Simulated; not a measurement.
A run for the program: R-PBE0/def2-TZVPPD on CHN (SMILES C#N). Files ending in .json are basis or fitting sets from the Basis Set Exchange.

Input:
```yaml
crystal:
  periodic: [false, false, false]
  atoms:
    - {symbol: C, position_ang: [0.74139717, -0.29308943, 3.26494928]}
    - {symbol: N, position_ang: [0.41955755, -0.06061317, 2.19616748]}
    - {symbol: H, position_ang: [1.04290311, -0.51052547, 4.26594809]}
basis:
  gaussian:
    orbitals: def2-TZVPPD.json
hamiltonian:
  xc: {name: PBE0}
scf: {lower_state_search: off}
```

Predict the final total energy.

-93.3459 hartree.
